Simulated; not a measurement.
Molecule: CH, net charge 1, singlet state. 
Geometry from a B3LYP-D3(BJ)/def2-TZVP optimisation:
```
C
H 1 1.1375
```
Charge +1, spin multiplicity 1.

Basis-set convergence of Hartree-Fock and CCSD correlation energies (hartree) with the program. Cores are frozen in MP2, double hybrids, RPA and coupled cluster. Open shells: UHF or UKS. Spin-orbit coupling is left out. No relativistic terms.

```csv
basis,functions,E(HF),"E(corr, CCSD)"
def2-SVP,19,-37.85816,-0.09958
def2-TZVPP,45,-37.90798,-0.11348
def2-QZVPP,87,-37.90954,-0.11810
```

Problem. Extrapolate the correlation energy of the two largest sets (X = 3 and 4) as X^-3.

Solution. E(corr) = (64·(-0.11810) - 27·(-0.11348))/37 = -0.1215 Eh, an estimate of the basis-set limit. The largest set recovers 97.2 % of it.
